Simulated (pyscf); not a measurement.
[HN=SiH]• + hydrogen (H₂) → H₂N–SiH: [singlet] + H atom (H•), a hydrogen abstraction (doublet surface; H–H broken, H–N formed). Optimised with ωB97X-D3(BJ)/def2-SVP in PySCF. Energies in kcal/mol from the separated reactants.

Small-basis levels: PySCF, no dispersion term, spherical d functions. AM1 to PM7: differences of heats of formation from MOPAC, which are fitted to 298 K values and so differ in kind from electronic energies by zero-point and thermal terms. Open shells are spin-unrestricted. 

```tsv
level	barrier	reaction energy
HF/3-21G	…	-16.9
HF/6-31G*	21.0	-7.8
MP2/6-31G*	20.9	-5.5
BP86/6-31G*	12.2	+13.8
B3LYP/STO-3G	8.3	+20.4
B3LYP/6-31G*	…	+10.3
PBE/def2-SVP	8.4	+6.9
AM1	47.3	+34.5
PM3	34.4	+36.7
ωB97M-D3(BJ)/def2-TZVP	…	+4.5
```

### Question
What belongs in the gaps?

### Answer

- HF/3-21G, barrier: 11.4
- B3LYP/6-31G*, barrier: 15.2
- ωB97M-D3(BJ)/def2-TZVP, barrier: 17.5

Against the last row the barrier runs from -9.2 (B3LYP/STO-3G) to +29.8 kcal/mol (AM1). At BP86/6-31G*, B3LYP/STO-3G, PM3 this geometry lies under one side, so the entry may be no barrier of that level: it is a single point on another level's saddle. ωB97M-D3(BJ)/def2-TZVP has limits of its own. One saddle was located; it need not be the lowest between these sides. The angle at the transferred H is 174°.
